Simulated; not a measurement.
Group exchange: C3H6 + CH4S2 → C2H4S + C2H6S

Species: C3H6 (propene) `C=CC`, singlet; CH4S2 (methyl hydrodisulfide) `CSS`, singlet; C2H4S `C=CS`, singlet; C2H6S (dimethyl sulfide) `CSC`, singlet. The partners trade CH3 for SH: C–CH3 and S–SH bonds give way to C–SH and S–CH3.

Shapes, held fixed at every level: PBE0-D4/def2-TZVP. Flexible molecules stand in one conformer, not always the lowest. Programs: an electronic-structure code. Electronic energies: no zero-point or thermal term.

Problem. Estimate ΔE of this reaction.

Solution. The highest level, CCSD(T)/CBS estimate, gives ΔE = +27.4 kJ/mol; the levels span +22.6 to +30.0. The column of differences is taken from that level and isn't an error. No measured value is set beside it here. The CBS estimate extrapolates MP2 from def2-TZVPP and def2-QZVPP and adds CCSD(T) − MP2 in the triple-zeta set, cores frozen. Core time is wall time times threads, on shared x86 and Arm servers, and rough.

```json
{"level": "HF/def2-TZVPP", "kind": "Hartree–Fock", "ΔE (kJ/mol)": "+30.0", "less CCSD(T)/CBS estimate": "+2.6", "core time (sum over the molecules)": "–"}
{"level": "PBE-D4/def2-TZVPP", "kind": "GGA", "ΔE (kJ/mol)": "+28.3", "less CCSD(T)/CBS estimate": "+0.9", "core time (sum over the molecules)": "12 s"}
{"level": "wB97M-V/def2-TZVPP", "kind": "range-separated hybrid", "ΔE (kJ/mol)": "+28.3", "less CCSD(T)/CBS estimate": "+0.9", "core time (sum over the molecules)": "44 s"}
{"level": "wB97X-V/def2-TZVPP", "kind": "range-separated hybrid", "ΔE (kJ/mol)": "+26.2", "less CCSD(T)/CBS estimate": "-1.2", "core time (sum over the molecules)": "35 s"}
{"level": "B2PLYP/def2-TZVPP", "kind": "double hybrid", "ΔE (kJ/mol)": "+27.2", "less CCSD(T)/CBS estimate": "-0.2", "core time (sum over the molecules)": "23 s"}
{"level": "MP2/def2-TZVPP", "kind": "perturbation theory", "ΔE (kJ/mol)": "+22.6", "less CCSD(T)/CBS estimate": "-4.8", "core time (sum over the molecules)": "–"}
{"level": "CCSD(T)/def2-TZVPP", "kind": "coupled cluster or CI", "ΔE (kJ/mol)": "+24.4", "less CCSD(T)/CBS estimate": "-3.0", "core time (sum over the molecules)": "2.4 min"}
{"level": "CCSD(T)/CBS estimate", "kind": "coupled cluster or CI", "ΔE (kJ/mol)": "+27.4", "less CCSD(T)/CBS estimate": "0.0", "core time (sum over the molecules)": "3.5 min"}
```

Cost: 23 of the runs behind this (inputs of 7 to 9 atoms) took 1.1 to 67 s of wall time each (median 4.2 s), on 2 threads of AMD EPYC 7R13 (where recorded). Among them: PBE-D4/def2-TZVPP single point (4 runs), 1.1 to 1.9 s each; wB97X-V/def2-TZVPP single point (4 runs), 2.8 to 6 s each; wB97M-V/def2-TZVPP single point (4 runs), 3.3 to 8 s each; CCSD(T)/def2-TZVPP single point (4 runs), 11 to 27 s each; PBE0-D4/def2-TZVP vibrational analysis (3 runs), 38 to 67 s each. This isn't a like-for-like benchmark. Some hosts were shared, and the program was a development build.
